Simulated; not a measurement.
C3H5NO can be A, `NC1=C(O)C1`, or B, `CC(O)C#N`.

Computed with an electronic-structure code on PBE0-D4/def2-TZVP structures; ΔE is electronic, products minus reactants. CCSD(T)/CBS is the MP2 limit (def2-TZVPP, def2-QZVPP) plus CCSD(T) − MP2 in def2-TZVPP, frozen cores. Functionals use def2-TZVPP. Each species was taken in one conformer, which may not be the lowest.

A:

Z-matrix (Å, degrees):
```
C
C 1 1.485
C 1 1.507 2 51.0
H 1 1.099 2 120.5 3 104.6
H 1 1.096 2 120.5 3 -105.2
O 2 1.343 1 144.4 3 -166.1
N 3 1.371 1 140.1 2 166.1
H 6 0.961 2 108.2 1 -28.7
H 7 1.009 3 113.9 1 -179.4
H 7 1.009 3 113.8 1 51.4
```

B:

```xyz
10

C     0.495    0.756   -0.775
C    -0.083    0.013    0.412
O    -1.472    0.246    0.436
C     0.209   -1.428    0.328
N     0.425   -2.556    0.285
H     1.575    0.614   -0.827
H     0.043    0.396   -1.698
H     0.278    1.819   -0.665
H     0.391    0.375    1.335
H    -1.862   -0.237    1.170
```

Q: Which isomer does CCSD(T)/CBS put lower? Give the gap. (An estimate is asked.)

A: Computed: B, by 221.1 kJ/mol.

Q: Give E(B) − E(A) in kJ/mol with HF/def2-TZVPP, BLYP-D4, B2PLYP, ωB97M-V, PBE-D4, r2SCAN-D4, LDA (SPW92). (An estimate is asked.)

A: The calculation gave: HF/def2-TZVPP -252.8, BLYP-D4 -207.0, B2PLYP -220.5, ωB97M-V -210.4, PBE-D4 -174.4, r2SCAN-D4 -193.5, LDA (SPW92) -141.1. None reverses the order clearly.

Q: Does the order hold for the free energy at 298.15 K (harmonic terms from PBE0-D4)? (Estimate.)

A: The calculation gave: Yes: G(B) − G(A) = -221.3 kJ/mol, for one conformer each.

Largest T1 diagnostic: 0.012.

In def2-TZVPP, CCSD(T) changes the Hartree–Fock value by +22.7 kJ/mol (the triples alone add +2.8 kJ/mol) and MP2 changes it by +27.0 kJ/mol. From BLYP to BHLYP (50 % exact exchange), in def2-TZVPP and without D4, E(B) − E(A) moves by −10.0 kJ/mol.

Wall times of runs on species here (10 atoms): BLYP-D4/def2-TZVPP single point (2 runs), 2.8 to 4 s each; PBE-D4/def2-TZVPP single point (2 runs), 3.3 to 4.4 s each; B97M-V/def2-TZVPP single point (2 runs), 12 to 13 s each; wB97M-V/def2-TZVPP single point (2 runs), 14 to 15 s each; PBE0-D4/def2-TZVP relaxation (2 runs), 33 to 57 s each; PBE0-D4/def2-TZVP vibrational analysis (2 runs), 3 to 3.5 min each. They ran on 2 threads of AMD EPYC 7R43 or Arm Neoverse V1. The hosts were shared, and the program was a development build.
